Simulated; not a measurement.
Input file for the program: U-CCSD(T)/cc-pV(D+d)Z on CH6Si (SMILES C[SiH3]), a point of a bond scan (R = 4.315 Å). Files ending in .json are basis or fitting sets from the Basis Set Exchange.

Input:
```yaml
crystal:
  periodic: [false, false, false]
  atoms:
    - {symbol: C, position_ang: [-1.23648686, -0.11630014, 0.01880170]}
    - {symbol: Si, position_ang: [3.05916766, 0.28773587, -0.04651692]}
    - {symbol: H, position_ang: [-1.68363263, 0.59555750, 0.71505463]}
    - {symbol: H, position_ang: [-1.52801724, -1.12125862, 0.32947400]}
    - {symbol: H, position_ang: [-1.65959714, 0.06752666, -0.97045772]}
    - {symbol: H, position_ang: [3.44882865, 1.65515289, -0.46933949]}
    - {symbol: H, position_ang: [3.66067491, -0.68202650, -0.99424784]}
    - {symbol: H, position_ang: [3.62795431, 0.03680576, 1.30031632]}
basis:
  gaussian:
    orbitals: cc-pV_D+d_Z.json
correlation: {method: ccsd_t, electrons: outside_noble_gas}
scf: {omitted_lower_state_checks: [cluster_reference]}
magnetization: {spin_polarized: true, initial_magnetization: 0}
```

Output:

```
WARN dft: RAYON_NUM_THREADS=2 ignored (pool sized by the plan → 2); use --threads N
Functional definition: HF
these checks for a lower state are left out or cut short: cluster_reference
integrals: 0.06 GiB planned
646 factors; integrals over basis functions are off by at most 1.1e-3 eV
mean field: 0.16 GiB planned
mean field evaluation 1: about -8975.1584 eV, gradient 2.4e1 eV
mean field evaluation 2: about -8975.1989 eV, gradient 2.4e1 eV
mean field evaluation 4: about -8981.1167 eV, gradient 3.0e0 eV
mean field evaluation 8: about -8981.3005 eV, gradient 3.4e-1 eV
mean field evaluation 16: about -8984.1716 eV, gradient 3.8e0 eV
mean field evaluation 32: about -8984.6983 eV, gradient 7.6e-2 eV
mean field evaluation 64: about -8982.9036 eV, gradient 1.2e1 eV
mean field evaluation 96: about -8981.3000 eV, gradient 4.6e-1 eV
mean field -8984.69845624 eV, -330.1815782193 hartree, gradient 1.7e-6 eV, S^2 1.000602; 7 other end points of the search recorded, 0 dependent functions left out
6 core orbitals not correlated
reference -8984.69845624 eV, -330.1815782193 hartree; 7, 7 occupied and 54, 54 virtual orbitals, 646 factors
second order -6.03462985 eV of doubles, -0.00000000 eV of singles
coupled cluster: 0.22 GiB planned
cycle   1  -7.02700934 eV  change   -9.9e-1 eV  update   6.6e-2
cycle   2  -7.36435284 eV  change   -3.4e-1 eV  update   2.4e-2
cycle   3  -7.38111269 eV  change   -1.7e-2 eV  update   7.2e-3
cycle   4  -7.38135463 eV  change   -2.4e-4 eV  update   2.6e-3
cycle   5  -7.38154083 eV  change   -1.9e-4 eV  update   1.5e-3
cycle   6  -7.38161642 eV  change   -7.6e-5 eV  update   9.3e-4
cycle   7  -7.38207759 eV  change   -4.6e-4 eV  update   7.5e-4
cycle   8  -7.38232580 eV  change   -2.5e-4 eV  update   5.8e-4
cycle   9  -7.38217248 eV  change    1.5e-4 eV  update   3.1e-4
cycle  10  -7.38222558 eV  change   -5.3e-5 eV  update   9.0e-5
cycle  11  -7.38221956 eV  change    6.0e-6 eV  update   2.8e-5
cycle  12  -7.38221963 eV  change   -7.5e-8 eV  update   1.2e-5
coupled cluster: 0.22 GiB planned
perturbative correction -0.13630098 eV, -0.0050089686 hartree
Total energy: -8992.21697685 eV, -330.4578787555 hartree
Checks for a lower state left out: cluster_reference
```

Self-consistency was reached. Its determinant has ⟨S²⟩ = 1.00, a mixture of spin states.

Cost: roughly 4 core-seconds.
